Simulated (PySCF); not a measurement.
A molecule has these computed properties:

| Quantity | Result |
|---|---|
| mean static polarisability (M06-2X/def2-TZVPD, PySCF; gas phase, geometry TPSSh-D3(BJ)/def2-SVP) | 57.2 bohr³ |
| highest occupied level (M06-2X/def2-TZVPD, PySCF; gas phase, geometry TPSSh-D3(BJ)/def2-SVP) | -10.32 eV |
| orbital gap (PBE/def2-TZVPD, PySCF; gas phase, geometry TPSSh-D3(BJ)/def2-SVP) | 5.23 eV |
| dipole moment (PBE/def2-TZVPD, PySCF; gas phase, geometry PBE-D3(BJ)/def2-SVP) | 1.03 D |
| mean static polarisability (M06-2X/def2-TZVPD, PySCF; gas phase, geometry PBE-D3(BJ)/def2-SVP) | 57.5 bohr³ |
| dipole moment (M06-2X/def2-TZVPD, PySCF; gas phase, geometry TPSSh-D3(BJ)/def2-SVP) | 1.10 D |
| dipole moment (PBE/def2-TZVPD, PySCF; gas phase, geometry TPSSh-D3(BJ)/def2-SVP) | 1.03 D |
| orbital gap (M06-2X/def2-TZVPD, PySCF; gas phase, geometry TPSSh-D3(BJ)/def2-SVP) | 10.00 eV |
| mean static polarisability (PBE/def2-TZVPD, PySCF; gas phase, geometry TPSSh-D3(BJ)/def2-SVP) | 60.1 bohr³ |

Q: To which candidate do these values belong?
A) CHCl3 (SMILES ClC(Cl)Cl)
B) C2H5Be+ (SMILES [Be+][CH2]C)
C) ClOTi+ (SMILES [O]=[Ti+][Cl])
D) Cl2Sc+ (SMILES [Cl][Sc+][Cl])

A: A, CHCl3 (SMILES ClC(Cl)Cl). The others differ: Cl2Sc+ (SMILES [Cl][Sc+][Cl]) has orbital gap 3.38 eV (PBE/def2-TZVPD, PySCF; gas phase, geometry B3LYP-D3(BJ)/def2-TZVP) and mean static polarisability 52.2 bohr³ (PBE/def2-TZVPD, PySCF; gas phase, geometry B3LYP-D3(BJ)/def2-TZVP); ClOTi+ (SMILES [O]=[Ti+][Cl]) has orbital gap 2.73 eV (PBE/def2-TZVPD, PySCF; gas phase, geometry PBE0-D3(BJ)/def2-TZVP) and mean static polarisability 36.4 bohr³ (PBE/def2-TZVPD, PySCF; gas phase, geometry PBE0-D3(BJ)/def2-TZVP); C2H5Be+ (SMILES [Be+][CH2]C) has orbital gap 2.25 eV (PBE/def2-TZVPD, PySCF; gas phase, geometry B3LYP-D3(BJ)/def2-TZVP) and mean static polarisability 48.3 bohr³ (PBE/def2-TZVPD, PySCF; gas phase, geometry B3LYP-D3(BJ)/def2-TZVP).
